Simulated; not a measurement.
We consider hcp Y, described by LDA (plane waves, PAW).

Run with plane-wave cutoff 520 eV, 24×24×12 k mesh (along the axes of the cell as run), Fermi–Dirac smearing of 0.028 eV (set automatically), scalar-relativistic PAW data made under PBE.

Computed at the level's own relaxed cell.

Hill averages of the elastic tensor: K = 43.7 GPa, G = 26.1 GPa. Volume 29.933 Å³/atom, mean atomic mass 88.906 u.

Task: Work out the density, the sound velocities of a polycrystal and the elastic Debye temperature, and Pugh's ratio at this level.

Result: ρ = 1.66054 × 88.906/29.933 = 4.932 g/cm³. v_l = √[(K + 4G/3)/ρ] = 3.990 km/s and v_t = √(G/ρ) = 2.300 km/s. The mean follows from 3/v_m³ = 1/v_l³ + 2/v_t³: v_m = 2.554 km/s. Θ_D = (ħ/k_B) v_m (6π²/V)^(1/3) = 76.38 K Å s/km × 2.554 × 1.2554 Å⁻¹ = 245 K, counting all atoms of the cell. K/G = 1.67, to be set beside Pugh's rough bound of 1.75 between brittle and ductile metals.

The program is a first-principles code.
